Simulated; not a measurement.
**C2H5NO: rigid scan of one bond length from a Python script**

How does the energy of C2H5NO change as one bond is stretched? Wanted for C2H5NO: a rigid scan of one bond length.

All numbers are computed with an electronic-structure code, driven from Python. Level of theory: MP2/cc-pVDZ.

**1. The structure**

Bond lengths: C1–C2 1.435 Å, C2–N3 1.349 Å, C2–O4 1.273 Å, C1–H5 1.134 Å, C1–H6 1.126 Å, C1–H7 1.123 Å, N3–H8 0.967 Å, N3–H9 1.034 Å. Angles: C1–C2–N3 114.8°, C1–C2–O4 123.8°, N3–C2–O4 121.4°, C2–C1–H5 111.4°, C2–C1–H6 115.2°, C2–C1–H7 111.8°, H5–C1–H6 105.6°, H5–C1–H7 107.3°, H6–C1–H7 105.0°, C2–N3–H8 125.3°, C2–N3–H9 118.2°, H8–N3–H9 116.0°.

The script holds or builds the structure itself.

**2. The code**

File run_scan.py:

```python
# -*- coding: utf-8 -*-
"""Stretching a bond of C2H5NO, the rest held rigid."""

import dft
from ase import Atoms
import matplotlib.pyplot as plt
import numpy as np

atoms = Atoms(["C", "C", "N", "O", "H", "H", "H", "H", "H"], positions=[
    (-0.4705, 0.7616, -0.5432),
    (0.4393, -0.3156, -0.277),
    (0.367, -0.8213, 0.9719),
    (1.2981, -0.7402, -1.1157),
    (-1.2245, 0.4796, -1.3421),
    (-1.0786, 1.1045, 0.34),
    (0.0662, 1.6814, -0.9004),
    (-0.3048, -0.5931, 1.6291),
    (0.9963, -1.6033, 1.2204),
])
molecule = dft.Crystal.molecule_from_ase(atoms)

symbols = [site.symbol for site in molecule.cartesian_sites]
start = np.array([site.position_ang for site in molecule.cartesian_sites])
axis = (start[5] - start[0]) / np.linalg.norm(start[5] - start[0])
moving = [5]
lengths, energies = [0.991, 1.036, 1.081, 1.126, 1.171, 1.216, 1.261, 1.328], []
for length in lengths:
    xyz = start.copy()
    xyz[moving] += (length - np.linalg.norm(start[5] - start[0])) * axis
    point = dft.Crystal.molecule()
    for symbol, place in zip(symbols, xyz):
        point = point.atom(symbol, place.tolist())
    model = (
        point.calculation()
        .basis(gaussian="cc-pVDZ")
        .correlation("mp2")
    )
    summary = model.run(threads=1).report
    energies.append(summary["free_energy_ev"])
    print(f"r = {length:6.3f} A  E = {energies[-1]:.5f} eV  <S^2> = {abs(summary['mean_field']['state']['spin_squared']):.3f}")

# quartic fit about the minimum
fit = np.polynomial.Polynomial.fit(lengths, np.array(energies) - min(energies), 4).convert()
roots = [r.real for r in fit.deriv().roots() if abs(r.imag) < 1e-9 and fit.deriv(2)(r.real) > 0]
r_e = min(roots, key=lambda r: abs(r - lengths[int(np.argmin(energies))]))
print(f"minimum of the fit at {r_e:.4f} A, force constant {fit.deriv(2)(r_e):.2f} eV/A^2")
plt.figure(figsize=(4.5, 3))
plt.plot(lengths, np.array(energies) - min(energies), "o-")
plt.xlabel("bond length (A)")
plt.ylabel("E - E(min) (eV)")
plt.tight_layout()
plt.savefig("scan.png", dpi=100)
```

**3. The calls as engine input**

The package turns the script's settings into the engine's input (first run):

```yaml
crystal:
  periodic: [false, false, false]
  atoms:
    - { symbol: C, position_ang: [-0.4705, 0.7616, -0.5432] }
    - { symbol: C, position_ang: [0.4393, -0.3156, -0.277] }
    - { symbol: "N", position_ang: [0.367, -0.8213, 0.9719] }
    - { symbol: O, position_ang: [1.2981, -0.7402, -1.1157] }
    - { symbol: H, position_ang: [-1.2245, 0.4796, -1.3421] }
    - { symbol: H, position_ang: [-1.0057915543664988, 1.0634442262658648, 0.2342535451677219] }
    - { symbol: H, position_ang: [0.0662, 1.6814, -0.9004] }
    - { symbol: H, position_ang: [-0.3048, -0.5931, 1.6291] }
    - { symbol: H, position_ang: [0.9963, -1.6033, 1.2204] }
basis:
  gaussian:
    orbitals: cc-pVDZ
correlation:
  method: mp2
```

**4. Running it**

Launch:

```bash
$ python run_scan.py
```

Standard output:

```text
r =  0.991 A  E = -5676.23860 eV  <S^2> = 0.000
r =  1.036 A  E = -5676.41711 eV  <S^2> = 0.000
r =  1.081 A  E = -5676.49523 eV  <S^2> = 0.000
r =  1.126 A  E = -5676.49525 eV  <S^2> = 0.000
r =  1.171 A  E = -5676.43488 eV  <S^2> = 0.000
r =  1.216 A  E = -5676.32825 eV  <S^2> = 0.000
r =  1.261 A  E = -5676.18656 eV  <S^2> = 0.000
r =  1.328 A  E = -5675.92937 eV  <S^2> = 0.000
minimum of the fit at 1.1030 A, force constant 34.14 eV/A^2
```

Run time: 9 s. Hardware: 1 thread of Intel Xeon Platinum 8488C (Sapphire Rapids), shared host; peak memory 0.23 GiB.

**5. What changed from run to run**

The engine's inputs for some of the other runs:

Run 3, against run 1:

```diff
@@ -9 +9 @@
-    - { symbol: H, position_ang: [-1.0057915543664988, 1.0634442262658648, 0.2342535451677219] }
+    - { symbol: H, position_ang: [-1.0544053181333857, 1.090856920881332, 0.30485982071272183] }
```

Run 5, against run 1:

```diff
@@ -9 +9 @@
-    - { symbol: H, position_ang: [-1.0057915543664988, 1.0634442262658648, 0.2342535451677219] }
+    - { symbol: H, position_ang: [-1.1030190819002725, 1.118269615496799, 0.37546609625772187] }
```

Run 6, against run 1:

```diff
@@ -9 +9 @@
-    - { symbol: H, position_ang: [-1.0057915543664988, 1.0634442262658648, 0.2342535451677219] }
+    - { symbol: H, position_ang: [-1.1273259637837159, 1.1319759628045325, 0.4107692340302218] }
```

Lines on the test bed's own set-up are left out of the output.

A comment line of the script is reworded here; the code is as run.

**6. What each run gave**

From the records of these 8 runs:

```csv
run,distance (Å),energy from run 4 (eV),iterations in all,CPU time (s)
1,0.99,0.2566,13,0.71
2,1.04,0.0781,13,0.86
3,1.08,0.0000,13,0.7
4,1.13,0.0000,13,0.72
5,1.17,0.0604,13,0.83
6,1.22,0.1670,13,0.76
7,1.26,0.3087,13,0.93
8,1.33,0.5659,13,0.67
```

**7. What came out**

| quantity | value |
| --- | --- |
| bond length at the fit's minimum | 1.1030 Å |
| runs compared | 8 |
| range of energy | 0.566 eV |
| lowest point, distance (Å) | 1.13 |

What this shows: The curve has its lowest point inside the range, at 1.13. The ends stand 0.257 and 0.566 eV above it. The distance scanned is the script's pair 0, 5. Reading the output:
- The rest of the molecule is held rigid at a force-field or estimated start geometry, and the basis set is modest; single-reference methods fail as a bond breaks.
- The orbitals are restricted, so S² is zero by construction.
